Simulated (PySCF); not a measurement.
Molecule: `CCPCC`, C₄H₁₁P.

Molfile (atoms numbered from 1):
```
C4H11P
     RDKit          3D

 16 15  0  0  0  0  0  0  0  0999 V2000
    2.6083    0.2418   -0.4354 C   0  0  0  0  0  0  0  0  0  0  0  0
    1.2640   -0.4698   -0.3830 C   0  0  0  0  0  0  0  0  0  0  0  0
    0.0375    0.4096    0.7084 P   0  0  0  0  0  0  0  0  0  0  0  0
   -1.5225   -0.4973    0.2465 C   0  0  0  0  0  0  0  0  0  0  0  0
   -2.7709    0.1780    0.7958 C   0  0  0  0  0  0  0  0  0  0  0  0
    3.0313    0.3761    0.5724 H   0  0  0  0  0  0  0  0  0  0  0  0
    3.3379   -0.3268   -1.0322 H   0  0  0  0  0  0  0  0  0  0  0  0
    2.5163    1.2411   -0.8901 H   0  0  0  0  0  0  0  0  0  0  0  0
    0.8500   -0.6034   -1.3961 H   0  0  0  0  0  0  0  0  0  0  0  0
    1.3875   -1.4802    0.0433 H   0  0  0  0  0  0  0  0  0  0  0  0
   -0.1657    1.5435   -0.1430 H   0  0  0  0  0  0  0  0  0  0  0  0
   -1.4252   -1.5128    0.6674 H   0  0  0  0  0  0  0  0  0  0  0  0
   -1.5883   -0.6145   -0.8481 H   0  0  0  0  0  0  0  0  0  0  0  0
   -2.7231    0.2808    1.8912 H   0  0  0  0  0  0  0  0  0  0  0  0
   -2.8994    1.1880    0.3752 H   0  0  0  0  0  0  0  0  0  0  0  0
   -3.6764   -0.3989    0.5523 H   0  0  0  0  0  0  0  0  0  0  0  0
  1  2  1  0
  2  3  1  0
  3  4  1  0
  4  5  1  0
  1  6  1  0
  1  7  1  0
  1  8  1  0
  2  9  1  0
  2 10  1  0
  3 11  1  0
  4 12  1  0
  4 13  1  0
  5 14  1  0
  5 15  1  0
  5 16  1  0
M  END
```

Geometry PBE0-D3(BJ)/def2-SVP throughout; GIAO in PySCF, gas phase, one conformer, non-relativistic; equivalent atoms averaged; functional PBE0.

Problem. How do the absolute shieldings σ depend on the basis set? (ppm; last column core-seconds on 1 thread of an Arm Neoverse V1, shared host)

Solution. 
| basis set | functions | C2/C4 | C1/C5 | P3 | H11 | H9/H10/H12/H13 | H6/H7/H8/H14/H15/H16 | core-s |
| --- | --- | --- | --- | --- | --- | --- | --- | --- |
| pcSseg-0 | 71 | 175.3 | 178.7 | 428.3 | 29.62 | 31.51 | 31.66 | 5.7 |
| cc-pVDZ | 129 | 174.7 | 182.6 | 455.3 | 28.57 | 29.85 | 30.21 | 12 |
| aug-cc-pVDZ | 218 | 172.0 | 182.2 | 450.1 | 28.47 | 29.75 | 30.19 | 26 |
| IGLO-III | 294 | 161.6 | 170.4 | 381.3 | 28.39 | 29.79 | 30.24 | 39 |
| cc-pVTZ | 308 | 165.6 | 174.0 | 402.8 | 28.39 | 29.74 | 30.16 | 43 |

Problem. Which nucleus moves most, in ppm?

Solution. P3 (phosphorus bonded to 2 C, H): from 381.3 ppm with IGLO-III to 455.3 ppm with cc-pVDZ. The smallest spread is 1.23 ppm, at H11. Proton shifts span only some 12 ppm, so a few tenths of a ppm matter as much there as several ppm in carbon.

Problem. Taking the largest basis, cc-pVTZ (308 functions), as the yardstick, rank the others by their worst heavy-atom deviation.

Solution. IGLO-III 21.5 ppm (294 functions), pcSseg-0 25.5 ppm (71 functions), aug-cc-pVDZ 47.2 ppm (218 functions), cc-pVDZ 52.5 ppm (129 functions).

A small basis that lands close on one nucleus may do so by chance; judge by the trend and by all nuclei.
